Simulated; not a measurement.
Cubic perovskite KNbO₃ (cubic high-temperature phase) was calculated with RPBE (PAW).

Numerical settings: plane-wave cutoff 520 eV, 8×8×8 k mesh, Fermi–Dirac smearing 0.01 eV, no spin polarisation, scalar-relativistic PAW data made under PBE.

Cell (measured lattice):

```cif
data_KNbO3
_chemical_formula_sum 'K1 Nb1 O3'
_space_group_name_H-M_alt 'Pm-3m'
_space_group_IT_number 221
_space_group_name_Hall '-P 4 2 3'
_cell_length_a 4.02000
_cell_length_b 4.02000
_cell_length_c 4.02000
_cell_angle_alpha 90.000
_cell_angle_beta 90.000
_cell_angle_gamma 90.000
loop_
_atom_site_label
_atom_site_type_symbol
_atom_site_symmetry_multiplicity
_atom_site_Wyckoff_symbol
_atom_site_fract_x
_atom_site_fract_y
_atom_site_fract_z
_atom_site_occupancy
K1 K 1 a 0.00000 0.00000 0.00000 1
Nb1 Nb 1 b 0.50000 0.50000 0.50000 1
O1 O 3 c 0.00000 0.50000 0.50000 1
```

Estimate the band gap and smallest direct gap on the k points sampled that the calculation returns.


- band gap: 1.57 eV
- smallest direct gap on the k points sampled: 2.22 eV

Note: held by symmetry at 0 K, a high-temperature phase can be a saddle point; cell and atoms aren't relaxed at this level (pressure 5.0 GPa).

Spin–orbit coupling is not included.

Computed values are for the static lattice.
